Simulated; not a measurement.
Input (B3LYP-D3(BJ)/def2-TZVP):

Input:
```yaml
crystal:
  periodic: [false, false, false]
  atoms:
    - {symbol: C, position_ang: [1.04809481, -0.38305775, -0.07539583]}
    - {symbol: C, position_ang: [-0.09633800, 0.59637364, -0.07638433]}
    - {symbol: O, position_ang: [-1.36753084, -0.18173606, -0.14349248]}
    - {symbol: H, position_ang: [-2.15397212, 0.38645503, -0.00309195]}
    - {symbol: H, position_ang: [-0.10121307, 1.22061757, 0.81908083]}
    - {symbol: H, position_ang: [-0.09470840, 1.21993795, -0.97147444]}
    - {symbol: H, position_ang: [1.98499794, 0.16643168, -0.10307033]}
    - {symbol: H, position_ang: [1.05105131, -0.99552479, 0.82367571]}
    - {symbol: H, position_ang: [1.01260100, -1.02350321, -0.95279269]}
    - {symbol: H, position_ang: [-1.33304838, -0.91427555, 0.51121958]}
basis:
  gaussian:
    orbitals: def2-TZVP
hamiltonian:
  xc: b3lyp
  dispersion: d3bj
total_charge: 1
relax: {f_tol: 0.002, max_steps: 150}
```

Output:

```
Functional definition: B3LYP
integrals: 0.04 GiB planned
819 factors; their error is unknown
mean field: 0.45 GiB planned
mean field evaluation 1: about -4213.7504 eV, gradient 8.9e1 eV
mean field evaluation 2: about -4203.3357 eV, gradient 1.1e2 eV
mean field evaluation 4: about -4228.9585 eV, gradient 7.0e0 eV
mean field evaluation 8: about -4229.0497 eV, gradient 6.3e-2 eV
mean field evaluation 16: about -4229.0308 eV, gradient 1.5e-5 eV
mean field -4229.03077113 eV, -155.4140142990 hartree, gradient 1.5e-5 eV, S^2 0.000000; 0 other end points of the search recorded, 0 dependent functions left out
the calculation of the forces begins
reference -4229.03097978 eV, -155.4140219667 hartree; 13, 13 occupied and 122, 122 virtual orbitals, 819 factors
relax step   1: F+E_penalty+E_count = -4229.25486090 eV  Δ(F+E_penalty+E_count) = +0.000e0 eV  max|allowed force component| = 1.581e0 eV/Å  Δτ_max = 0.0000 Å  (26 SCF iters, accepted)
these checks for a lower state are left out or cut short: starts, cluster_reference, orbital_swaps, neighbouring_geometries, increment
integrals: 0.04 GiB planned
819 factors; their error is unknown
mean field: 0.45 GiB planned
mean field -4229.07905122 eV, -155.4157885595 hartree, gradient 1.1e-5 eV, S^2 0.000000; 0 other end points of the search recorded, 0 dependent functions left out
the calculation of the forces begins
reference -4229.07926029 eV, -155.4157962428 hartree; 13, 13 occupied and 122, 122 virtual orbitals, 819 factors
relax step   2: F+E_penalty+E_count = -4229.30231024 eV  Δ(F+E_penalty+E_count) = -4.745e-2 eV  max|allowed force component| = 8.801e-1 eV/Å  Δτ_max = 0.0275 Å  (30 SCF iters, accepted)
these checks for a lower state are left out or cut short: starts, cluster_reference, orbital_swaps, neighbouring_geometries, increment
integrals: 0.04 GiB planned
819 factors; their error is unknown
mean field: 0.44 GiB planned
mean field -4229.10423385 eV, -155.4167140040 hartree, gradient 1.2e-5 eV, S^2 0.000000; 0 other end points of the search recorded, 0 dependent functions left out
the calculation of the forces begins
reference -4229.10444340 eV, -155.4167217049 hartree; 13, 13 occupied and 122, 122 virtual orbitals, 819 factors
relax step   3: F+E_penalty+E_count = -4229.32556612 eV  Δ(F+E_penalty+E_count) = -2.326e-2 eV  max|allowed force component| = 1.893e-1 eV/Å  Δτ_max = 0.0711 Å  (30 SCF iters, accepted)
these checks for a lower state are left out or cut short: starts, cluster_reference, orbital_swaps, neighbouring_geometries, increment
integrals: 0.04 GiB planned
819 factors; their error is unknown
mean field: 0.44 GiB planned
mean field evaluation 32: about -4229.1239 eV, gradient 1.1e0 eV
mean field -4229.10695590 eV, -155.4168140376 hartree, gradient 1.1e-5 eV, S^2 0.000000; 0 other end points of the search recorded, 0 dependent functions left out
the calculation of the forces begins
reference -4229.10716540 eV, -155.4168217366 hartree; 13, 13 occupied and 122, 122 virtual orbitals, 819 factors
relax step   4: F+E_penalty+E_count = -4229.32881419 eV  Δ(F+E_penalty+E_count) = -3.248e-3 eV  max|allowed force component| = 5.760e-2 eV/Å  Δτ_max = 0.0162 Å  (30 SCF iters, accepted)
these checks for a lower state are left out or cut short: starts, cluster_reference, orbital_swaps, neighbouring_geometries, increment
integrals: 0.04 GiB planned
819 factors; their error is unknown
mean field: 0.44 GiB planned
mean field -4229.10782015 eV, -155.4168457982 hartree, gradient 1.1e-5 eV, S^2 0.000000; 0 other end points of the search recorded, 0 dependent functions left out
the calculation of the forces begins
reference -4229.10802985 eV, -155.4168535044 hartree; 13, 13 occupied and 122, 122 virtual orbitals, 819 factors
relax step   5: F+E_penalty+E_count = -4229.32947648 eV  Δ(F+E_penalty+E_count) = -6.623e-4 eV  max|allowed force component| = 5.158e-2 eV/Å  Δτ_max = 0.0380 Å  (29 SCF iters, accepted)
these checks for a lower state are left out or cut short: starts, cluster_reference, orbital_swaps, neighbouring_geometries, increment
integrals: 0.04 GiB planned
819 factors; their error is unknown
mean field: 0.44 GiB planned
mean field -4229.10795533 eV, -155.4168507662 hartree, gradient 1.1e-5 eV, S^2 0.000000; 0 other end points of the search recorded, 0 dependent functions left out
the calculation of the forces begins
reference -4229.10816503 eV, -155.4168584725 hartree; 13, 13 occupied and 122, 122 virtual orbitals, 819 factors
relax step   6: F+E_penalty+E_count = -4229.32959637 eV  Δ(F+E_penalty+E_count) = -1.199e-4 eV  max|allowed force component| = 1.592e-2 eV/Å  Δτ_max = 0.0049 Å  (31 SCF iters, accepted)
these checks for a lower state are left out or cut short: starts, cluster_reference, orbital_swaps, neighbouring_geometries, increment
integrals: 0.04 GiB planned
819 factors; their error is unknown
mean field: 0.44 GiB planned
mean field -4229.10798642 eV, -155.4168519086 hartree, gradient 1.1e-5 eV, S^2 0.000000; 0 other end points of the search recorded, 0 dependent functions left out
the calculation of the forces begins
reference -4229.10819616 eV, -155.4168596164 hartree; 13, 13 occupied and 122, 122 virtual orbitals, 819 factors
relax step   7: F+E_penalty+E_count = -4229.32960814 eV  Δ(F+E_penalty+E_count) = -1.178e-5 eV  max|allowed force component| = 5.442e-3 eV/Å  Δτ_max = 0.0027 Å  (31 SCF iters, accepted)
these checks for a lower state are left out or cut short: starts, cluster_reference, orbital_swaps, neighbouring_geometries, increment
integrals: 0.04 GiB planned
819 factors; their error is unknown
mean field: 0.44 GiB planned
mean field evaluation 64: about -4229.1080 eV, gradient 7.2e-3 eV
mean field -4229.10798893 eV, -155.4168520008 hartree, gradient 1.1e-5 eV, S^2 0.000000; 0 other end points of the search recorded, 0 dependent functions left out
the calculation of the forces begins
reference -4229.10819867 eV, -155.4168597088 hartree; 13, 13 occupied and 122, 122 virtual orbitals, 819 factors
relax step   8: F+E_penalty+E_count = -4229.32960946 eV  Δ(F+E_penalty+E_count) = -1.314e-6 eV  max|allowed force component| = 3.327e-4 eV/Å  Δτ_max = 0.0011 Å  (31 SCF iters, accepted)
integrals: 0.04 GiB planned
819 factors; their error is unknown
mean field: 0.44 GiB planned
mean field -4229.10798893 eV, -155.4168520008 hartree, gradient 1.1e-5 eV, S^2 0.000000; 1 other end points of the search recorded, 0 dependent functions left out
the calculation of the forces begins
reference -4229.10819867 eV, -155.4168597088 hartree; 13, 13 occupied and 122, 122 virtual orbitals, 819 factors
Total energy: -4229.32981920 eV, -155.4250041129 hartree
Atom 0 at     1.072156    -0.388721    -0.086861 Å, force     0.000201     0.000215    -0.000023 eV/Å
Atom 1 at    -0.037701     0.610154    -0.067847 Å, force    -0.000021     0.000333    -0.000221 eV/Å
Atom 2 at    -1.384867    -0.186097    -0.105569 Å, force     0.000264     0.000133    -0.000055 eV/Å
Atom 3 at    -2.186400     0.369185    -0.069672 Å, force    -0.000070    -0.000063    -0.000063 eV/Å
Atom 4 at    -0.095597     1.216539     0.832401 Å, force    -0.000211    -0.000183    -0.000106 eV/Å
Atom 5 at    -0.120113     1.210931    -0.968715 Å, force    -0.000119     0.000004     0.000034 eV/Å
Atom 6 at     2.008494     0.175440    -0.099715 Å, force     0.000251    -0.000063     0.000150 eV/Å
Atom 7 at     1.085819    -1.010141     0.810278 Å, force     0.000158    -0.000316     0.000049 eV/Å
Atom 8 at     1.043752    -1.011367    -0.980007 Å, force    -0.000238    -0.000022    -0.000043 eV/Å
Atom 9 at    -1.435610    -0.894205     0.563982 Å, force    -0.000216    -0.000037     0.000279 eV/Å
Dipole moment:    -0.626507     0.092928     0.246717 e Å
```

It need not be the lowest isomer of its formula.
